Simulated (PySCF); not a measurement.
**MP2/STO-3G run of MgHCl (SMILES [MgH][Cl])**

Aim: the vertical singlet–triplet gap of MgHCl at MP2/STO-3G, from 2 runs. The job is set up through a Python script.

The results are computed with PySCF 2.14.0.

7 further runs of the same task are left out: 7 set aside as unsound or not needed.

## 1. Starting point

MgHCl: 3 atoms, total charge 0, spin state singlet. As SMILES, `[MgH][Cl]`. The shape is that of a PBE0-D4/def2-TZVP optimisation.

Bond lengths: Mg1–Cl2 2.187 Å, Mg1–H3 1.686 Å. Angles: Cl2–Mg1–H3 179.9°.

## 2. The energy at MP2/STO-3G

Input file job.py:

```python
# [MgH][Cl]
from pyscf import gto, mp

mol = gto.M(
    atom=[
    ('Mg', (-0.150000, -0.002000, -0.082600)),
    ('Cl', (1.766500, -0.265500, 0.937500)),
    ('H', (-1.627500, 0.202700, -0.868200)),
],
    max_memory=1860,
    verbose=3,
    basis='sto-3g',
)

mf = mol.RHF()
mf.conv_tol = 1e-10
mf.kernel()
if not mf.converged:
    mf = mf.newton().run(mf.mo_coeff, mf.mo_occ)

pt = mp.MP2(mf, frozen=6).run()
e_final = pt.e_tot
print(f'total energy: {e_final:.8f} hartree')
```

Started as:

```console
OMP_NUM_THREADS=1 python job.py
```

Standard output:

```text
converged SCF energy = -652.35893187147
E(RMP2) = -652.396482940074  E_corr = -0.0375510686039936
E(SCS-RMP2) = -652.398190913994  E_corr = -0.0392590425236973
total energy: -652.39648294 hartree
```

Wall time 0.91 s (1 thread of Arm Neoverse V1, shared host); peak memory 0.11 GiB.

## 3. The triplet, same level

Input file run.py:

```python
from pyscf import gto, scf, mp

mol = gto.Mole()
mol.atom = '''
Mg  -0.150000  -0.002000  -0.082600
Cl   1.766500  -0.265500   0.937500
H   -1.627500   0.202700  -0.868200
'''
mol.charge = 0
mol.verbose = 3
mol.spin = 2
mol.max_memory = 1860
mol.basis = 'sto-3g'
mol.build()

mf = scf.UHF(mol)
mf.conv_tol = 1e-10
mf.kernel()
if not mf.converged:
    mf = mf.newton().run(mf.mo_coeff, mf.mo_occ)

pt = mp.MP2(mf, frozen=6).run()
energy = pt.e_tot
print('E(%s) = %.9f' % ('MP2', energy))
```

Started as:

```console
OMP_NUM_THREADS=1 python run.py
```

Standard output:

```text
WARN: HOMO 0.127186346015627 >= LUMO -0.369720731787614

converged SCF energy = -652.096362066261  <S^2> = 2.000885  2S+1 = 3.0005899
E(UMP2) = -652.120189669667  E_corr = -0.023827603405524
E(SCS-UMP2) = -652.119702758805  E_corr = -0.0233406925434308
E(MP2) = -652.120189670
```

It took 0.91 s on 1 thread of Arm Neoverse V1, shared host; peak memory 0.11 GiB.

## 4. Outcome

Level: MP2/STO-3G, 6 core orbitals frozen.

```
                                                           quantity          value
                                              singlet: total energy  -652.39648 Eh
                      singlet: dipole moment (Hartree–Fock density)         3.17 D
                       singlet: HOMO energy (Hartree–Fock orbitals)       -8.40 eV
                       singlet: LUMO energy (Hartree–Fock orbitals)        9.31 eV
                     singlet: HOMO–LUMO gap (Hartree–Fock orbitals)       17.71 eV
               singlet: correlation energy (6 core orbitals frozen)      -37.6 mEh
                                              triplet: total energy  -652.12019 Eh
                      triplet: dipole moment (Hartree–Fock density)         7.64 D
triplet: HOMO energy (Hartree–Fock orbitals) (highest over α and β)       -0.76 eV
 triplet: LUMO energy (Hartree–Fock orbitals) (lowest over α and β)        2.67 eV
               triplet: correlation energy (6 core orbitals frozen)      -23.8 mEh
                         triplet: ⟨S²⟩ of the reference determinant          2.001
                   vertical energy of the triplet above the singlet       7.518 eV
```

**Reading.** At this shape the triplet lies 7.52 eV (173 kcal/mol) above the singlet. In a minimal basis such a difference can be off by several eV, whatever the method. Mulliken charges (singlet) of the mean-field density run from -0.63 on Cl2 to +0.99 on Mg1. Mulliken charges (triplet) of the mean-field density run from -0.70 on Cl2 to +0.67 on Mg1.
